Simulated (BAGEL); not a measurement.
**HF/cc-pVDZ (density fitting with cc-pvqz-jkfit) run of C3H9N (isopropylamine)**

What is the energy change on altering one bond length of C3H9N (isopropylamine) at HF/cc-pVDZ (density fitting with cc-pvqz-jkfit)? 

Program for the calculation: BAGEL 1.2.2.

1 further run of the same task is left out (set aside as unsound or not needed). Runs told in other sessions of the task aren't counted.

## Step 1: The structure to begin with

C3H9N has 13 atoms, charge 0, and is taken as a singlet. As SMILES, `CC(C)N`. The coordinates come from a PBE0-D4/def2-TZVP relaxation. This is one conformer, not always the lowest.

Bond lengths: C1–C2 1.517 Å, C2–C3 1.517 Å, C2–N4 1.458 Å, C1–H5 1.094 Å, C1–H6 1.093 Å, C1–H7 1.092 Å, C2–H8 1.104 Å, C3–H9 1.092 Å, C3–H10 1.094 Å, C3–H11 1.093 Å, N4–H12 1.013 Å, N4–H13 1.013 Å. Some angles: C1–C2–C3 111.4°, C1–C2–N4 108.8°, C3–C2–N4 108.8°, C1–C2–H8 107.8°, C3–C2–H8 107.8°, N4–C2–H8 112.1°, C2–C1–H5 111.2°, C2–C1–H6 110.1°, C2–C1–H7 111.0°, C2–C3–H9 111.0°.

## Step 2: A single-point energy at HF/cc-pVDZ (density fitting with cc-pvqz-jkfit)

File hf.json:

```json
{ "bagel" : [

{
  "title" : "molecule",
  "basis" : "cc-pvdz.json",
  "df_basis" : "cc-pvqz-jkfit",
  "angstrom" : true,
  "geometry" : [
    { "atom" : "C", "xyz" : [   -0.808970,    0.917400,   -0.657490 ] },
    { "atom" : "C", "xyz" : [   -0.090520,   -0.317160,   -0.145730 ] },
    { "atom" : "C", "xyz" : [    1.385750,   -0.046450,    0.076830 ] },
    { "atom" : "N", "xyz" : [   -0.691450,   -0.720900,    1.120380 ] },
    { "atom" : "H", "xyz" : [   -1.872140,    0.717090,   -0.818870 ] },
    { "atom" : "H", "xyz" : [   -0.724830,    1.729180,    0.069540 ] },
    { "atom" : "H", "xyz" : [   -0.384680,    1.251250,   -1.607130 ] },
    { "atom" : "H", "xyz" : [   -0.177520,   -1.102390,   -0.916380 ] },
    { "atom" : "H", "xyz" : [    1.871400,    0.260680,   -0.852210 ] },
    { "atom" : "H", "xyz" : [    1.900180,   -0.939620,    0.443030 ] },
    { "atom" : "H", "xyz" : [    1.514500,    0.745560,    0.818970 ] },
    { "atom" : "H", "xyz" : [   -1.673900,   -0.934120,    0.995960 ] },
    { "atom" : "H", "xyz" : [   -0.247830,   -1.560520,    1.473090 ] }
  ]
},
{
  "title" : "hf"
},
{
  "title" : "print",
  "file" : "orbitals.molden",
  "orbitals" : true
}

]}
```

The basis set cc-pVDZ is read from a file made from the Basis Set Exchange's data (not shown).

Started as:

```
$ BAGEL_NUM_THREADS=1 BAGEL hf.json > hf.out
```

Standard output:

```text
* using 1 threads per process

  ===============================================================
  ===============================================================

  *** Geometry ***

  { "atom" : "C", "xyz" : [     -1.528732,      1.733635,     -1.242476 ] },
  { "atom" : "C", "xyz" : [     -0.171058,     -0.599346,     -0.275390 ] },
  { "atom" : "C", "xyz" : [      2.618688,     -0.087778,      0.145188 ] },
  { "atom" : "N", "xyz" : [     -1.306651,     -1.362304,      2.117211 ] },
  { "atom" : "H", "xyz" : [     -3.537832,      1.355104,     -1.547440 ] },
  { "atom" : "H", "xyz" : [     -1.369730,      3.267677,      0.131412 ] },
  { "atom" : "H", "xyz" : [     -0.726940,      2.364520,     -3.037036 ] },
  { "atom" : "H", "xyz" : [     -0.335464,     -2.083215,     -1.731707 ] },
  { "atom" : "H", "xyz" : [      3.536433,      0.492614,     -1.610444 ] },
  { "atom" : "H", "xyz" : [      3.590820,     -1.775624,      0.837205 ] },
  { "atom" : "H", "xyz" : [      2.861990,      1.408904,      1.547629 ] },
  { "atom" : "H", "xyz" : [     -3.163213,     -1.765231,      1.882092 ] },
  { "atom" : "H", "xyz" : [     -0.468331,     -2.948955,      2.783737 ] },

  Number of auxiliary basis functions:      883

  Since a DF basis is specified, we compute 2- and 3-index integrals:
    o Being stored without compression. Storage requirement is 0.072 GB

  Number of basis functions:      101
  Number of electrons      :       34

    * METHOD: MOLECULE                             1.00

  *** RHF ***

  === Nuclear Repulsion ===
   136.1578104255

      * DIIS with orbital gradients will be used.

  === RHF iteration (cc-pvdz.json) ===
      0       -173.06072912          0.01604470           0.15
      1       -173.25574884          0.00804724           0.15
      2       -173.30042272          0.00162818           0.15
      3       -173.30270057          0.00034755           0.15
      4       -173.30279268          0.00006872           0.15
      5       -173.30279806          0.00001624           0.15
      6       -173.30279855          0.00000645           0.15
      7       -173.30279861          0.00000201           0.15
      8       -173.30279862          0.00000072           0.15
      9       -173.30279862          0.00000020           0.15
     10       -173.30279862          0.00000005           0.15
     11       -173.30279862          0.00000002           0.15
     12       -173.30279862          0.00000000           0.15
    * SCF iteration converged.

    * Permanent dipole moment:
           (    0.083806,     0.405128,     0.281400) a.u.

    * METHOD: HF                                   2.28

    * METHOD: PRINT                                0.03

  ===============================================================
```

Wall time 3.6 s (1 thread of Arm Neoverse V1, shared host); peak memory 0.21 GiB.

## Step 3: The distorted shape at the same level

File calc.json:

```json
{ "bagel": [

{
  "title": "molecule",
  "basis": "cc-pvdz.json",
  "df_basis": "cc-pvqz-jkfit",
  "angstrom": true,
  "geometry": [
    { "atom": "C", "xyz": [      -0.873347,       0.521385,      -1.028570 ] },
    { "atom": "C", "xyz": [      -0.154897,      -0.713175,      -0.516810 ] },
    { "atom": "C", "xyz": [       1.321373,      -0.442465,      -0.294250 ] },
    { "atom": "N", "xyz": [      -0.755827,      -1.116915,       0.749300 ] },
    { "atom": "H", "xyz": [      -1.936517,       0.321075,      -1.189950 ] },
    { "atom": "H", "xyz": [      -0.789207,       1.333165,      -0.301540 ] },
    { "atom": "H", "xyz": [      -0.449057,       0.855235,      -1.978210 ] },
    { "atom": "H", "xyz": [      -0.241897,      -1.498405,      -1.287460 ] },
    { "atom": "H", "xyz": [       1.807023,      -0.135335,      -1.223290 ] },
    { "atom": "H", "xyz": [       1.835803,      -1.335635,       0.071950 ] },
    { "atom": "H", "xyz": [       1.514500,       0.745560,       0.818970 ] },
    { "atom": "H", "xyz": [      -1.738277,      -1.330135,       0.624880 ] },
    { "atom": "H", "xyz": [      -0.312207,      -1.956535,       1.102010 ] }
  ]
},

{
  "title": "hf"
},

{
  "title": "print",
  "file": "orbitals.molden",
  "orbitals": true
}

]}
```

The basis set cc-pVDZ is read from a file made from the Basis Set Exchange's data (not shown).

Started as:

```
$ BAGEL_NUM_THREADS=1 BAGEL calc.json > calc.out
```

Standard output:

```text
* using 1 threads per process

  ===============================================================
  ===============================================================

  *** Geometry ***

  { "atom" : "C", "xyz" : [     -1.650387,      0.985275,     -1.943716 ] },
  { "atom" : "C", "xyz" : [     -0.292713,     -1.347705,     -0.976629 ] },
  { "atom" : "C", "xyz" : [      2.497033,     -0.836138,     -0.556052 ] },
  { "atom" : "N", "xyz" : [     -1.428306,     -2.110663,      1.415972 ] },
  { "atom" : "H", "xyz" : [     -3.659487,      0.606744,     -2.248680 ] },
  { "atom" : "H", "xyz" : [     -1.491385,      2.519317,     -0.569828 ] },
  { "atom" : "H", "xyz" : [     -0.848595,      1.616160,     -3.738275 ] },
  { "atom" : "H", "xyz" : [     -0.457119,     -2.831575,     -2.432947 ] },
  { "atom" : "H", "xyz" : [      3.414779,     -0.255746,     -2.311683 ] },
  { "atom" : "H", "xyz" : [      3.469165,     -2.523984,      0.135966 ] },
  { "atom" : "H", "xyz" : [      2.861990,      1.408904,      1.547629 ] },
  { "atom" : "H", "xyz" : [     -3.284867,     -2.513591,      1.180852 ] },
  { "atom" : "H", "xyz" : [     -0.589986,     -3.697315,      2.082497 ] },

  Number of auxiliary basis functions:      883

  Since a DF basis is specified, we compute 2- and 3-index integrals:
    o Being stored without compression. Storage requirement is 0.072 GB

  Number of basis functions:      101
  Number of electrons      :       34

    * METHOD: MOLECULE                             1.01

  *** RHF ***

  === Nuclear Repulsion ===
   134.5072364286

      * DIIS with orbital gradients will be used.

  === RHF iteration (cc-pvdz.json) ===
      0       -172.97462334          0.01582248           0.15
      1       -173.16924133          0.00825845           0.15
      2       -173.21745053          0.00162125           0.15
      3       -173.22003529          0.00032506           0.15
      4       -173.22013175          0.00007890           0.15
      5       -173.22014164          0.00002181           0.15
      6       -173.22014263          0.00000696           0.15
      7       -173.22014272          0.00000149           0.15
      8       -173.22014272          0.00000053           0.15
      9       -173.22014273          0.00000019           0.15
     10       -173.22014273          0.00000005           0.15
     11       -173.22014273          0.00000002           0.15
     12       -173.22014273          0.00000001           0.15
    * SCF iteration converged.

    * Permanent dipole moment:
           (    0.181568,     0.623365,     0.480372) a.u.

    * METHOD: HF                                   2.30

    * METHOD: PRINT                                0.03

  ===============================================================
```

Wall time 3.6 s (1 thread of Arm Neoverse V1, shared host); peak memory 0.21 GiB.

## Step 4: Summary of results

Level: HF/cc-pVDZ (density fitting with cc-pvqz-jkfit).

| quantity | value |
| --- | --- |
| first shape: total energy | -173.30280 Eh |
| first shape: dipole moment | 1.27 D |
| first shape: HOMO energy | -10.38 eV |
| first shape: LUMO energy | 4.81 eV |
| first shape: HOMO–LUMO gap | 15.19 eV |
| distorted shape: total energy | -173.22014 Eh |
| distorted shape: dipole moment | 2.05 D |
| distorted shape: HOMO energy | -10.43 eV |
| distorted shape: LUMO energy | 4.12 eV |
| distorted shape: HOMO–LUMO gap | 14.55 eV |
| energy change with the C3–H11 bond stretched from 1.093 to 1.639 Å | 2.249 eV |

In words: With the C3–H11 bond stretched from 1.093 to 1.639 Å the energy rises by 2.25 eV (217 kJ/mol). The first shape isn't relaxed at this level, so the change isn't measured from a minimum.
